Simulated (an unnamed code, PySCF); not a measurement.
Wanted: the gas-phase enthalpy of formation of C=CC[SiH3] [prop-2-enylsilane] at 298 K. Reaction (SMILES): C=CC[SiH3] + 2 C (CH4) → C=C (C2H4) [ethene] + CC (C2H6) [ethane] + C[SiH3] [methylsilane]; bond separation energy.

Geometries: B3LYP-D3(BJ)/def2-TZVP minima from the unnamed code, one conformer each, not searched for the lowest. Cores are frozen in the correlated levels unless marked. UHF or UKS for open shells. Spin-orbit coupling is left out. No relativistic terms. Basis-set limits of correlation are two-point, X^-3; Hartree-Fock from the larger set. [CCSD(T)-MP2]/basis is that difference in the basis named. Thermal terms are rigid-rotor harmonic-oscillator values from B3LYP-D3(BJ) frequencies (PySCF) at 298.15 K and 1 atm. 1 Eh = 627.5095 kcal/mol. PBE is always shown; the other two functionals were drawn at random. The atomisation route leaves out scalar relativity and anharmonic zero-point terms, the atoms' spin-orbit terms, and in the frozen-core level the core correlation. Atomic data: G2/97 table in ASE, which holds older values for B and Si.

Tabulated enthalpies of formation of the partners: C (CH4) -17.8 kcal/mol, ATcT 1.112; C=C (C2H4) 12.6 kcal/mol, ATcT 1.112; CC (C2H6) -20.0 kcal/mol, ATcT 1.112; C[SiH3] -7.0 kcal/mol, G2/97 table. G2/97 and CRC values are older and not checked against later work.

```tsv
level	computed ΔH of the reaction (kcal/mol)	ΔHf by atomisation and measured atoms (kcal/mol)
PBE/def2-TZVPD (unnamed code)	6.1	8.9
B3LYP-D3(BJ)/def2-TZVPD (unnamed code + dftd3)	6.6	12.4
PBE0-D4/def2-TZVPD (unnamed code + dftd4)	6.6	13.7
RI-MP2/CBS(cc-pV(T+d)Z,cc-pV(Q+d)Z)+[CCSD(T)-MP2]/cc-pV(T+d)Z (unnamed code)	6.0	14.3
```

Task: Derive ΔHf from the reaction at each level, and compare how far the levels part by the two routes.

Result: 
The partners sum to 21.2 kcal/mol (products minus other reactants), so ΔHf = (21.2 - ΔH):
- PBE/def2-TZVPD: 15.1
- B3LYP-D3(BJ)/def2-TZVPD: 14.6
- PBE0-D4/def2-TZVPD: 14.6
- RI-MP2/CBS(cc-pV(T+d)Z,cc-pV(Q+d)Z)+[CCSD(T)-MP2]/cc-pV(T+d)Z: 15.2
All levels span 0.6 kcal/mol by the reaction and 5.4 by atomisation; without PBE they span 0.6 and 1.9. The target has no sound value in the tables used.
